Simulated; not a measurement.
Input (CCSD(T)/aug-cc-pV(D+d)Z):
A basis named .json is the Basis Set Exchange file of that set.

Input:
```yaml
crystal:
  periodic: [false, false, false]
  atoms:
    - {symbol: Cl, position_ang: [-0.00000000, -0.00000000, -0.95498874]}
    - {symbol: Cl, position_ang: [0.00000000, 0.00000000, 0.95498874]}
basis:
  gaussian:
    orbitals: aug-cc-pV_D+d_Z.json
total_charge: 1
magnetization: {spin_polarized: true, initial_magnetization: 1}
correlation: {method: ccsd_t, electrons: outside_noble_gas}
output: {forces: true}
```

End of the output:

```
integrals: 0.05 GiB planned
600 factors; integrals over basis functions are off by at most 1.1e-3 eV
mean field: 0.18 GiB planned
mean field evaluation 1: about -24995.0547 eV, gradient 6.7e0 eV
mean field evaluation 2: about -24995.0577 eV, gradient 6.7e0 eV
mean field evaluation 4: about -24995.4309 eV, gradient 1.0e0 eV
mean field evaluation 8: about -24995.4400 eV, gradient 6.5e-4 eV
mean field evaluation 16: about -24994.6956 eV, gradient 8.3e0 eV
mean field evaluation 32: about -24994.2060 eV, gradient 7.7e0 eV
mean field evaluation 64: about -24995.4400 eV, gradient 2.7e-3 eV
mean field -24995.44003761 eV, -918.5654788643 hartree, gradient 1.6e-6 eV, S^2 0.772481; 4 other end points of the search recorded, 0 dependent functions left out
10 core orbitals not correlated
reference -24995.44003761 eV, -918.5654788643 hartree; 7, 6 occupied and 47, 48 virtual orbitals, 600 factors
densities: 0.25 GiB planned
second order -7.79285830 eV of doubles, -0.00000000 eV of singles
coupled cluster: 0.20 GiB planned
cycle   1  -8.27678534 eV  change   -4.8e-1 eV  update   6.9e-2
cycle   2  -8.52372714 eV  change   -2.5e-1 eV  update   2.2e-2
cycle   3  -8.56556934 eV  change   -4.2e-2 eV  update   8.1e-3
cycle   4  -8.56522020 eV  change    3.5e-4 eV  update   1.8e-3
cycle   5  -8.56475190 eV  change    4.7e-4 eV  update   4.8e-4
cycle   6  -8.56467315 eV  change    7.9e-5 eV  update   1.5e-4
cycle   7  -8.56470343 eV  change   -3.0e-5 eV  update   4.2e-5
cycle   8  -8.56470949 eV  change   -6.1e-6 eV  update   1.2e-5
cycle   9  -8.56470780 eV  change    1.7e-6 eV  update   3.9e-6
cycle  10  -8.56470851 eV  change   -7.1e-7 eV  update   1.1e-6
cycle  11  -8.56470846 eV  change    4.7e-8 eV  update   3.5e-7
cycle  12  -8.56470848 eV  change   -2.5e-8 eV  update   1.0e-7
perturbative correction -0.32834576 eV, -0.0120664840 hartree
the calculation of the forces begins
Total energy: -25004.33309185 eV, -918.8922925797 hartree
Atom 0 at    -0.000000    -0.000000    -0.954989 Å, force    -0.000000    -0.000000    -0.681236 eV/Å
Atom 1 at     0.000000     0.000000     0.954989 Å, force    -0.000000     0.000000     0.681236 eV/Å
Dipole moment:    -0.000000    -0.000000    -0.000000 e Å
```
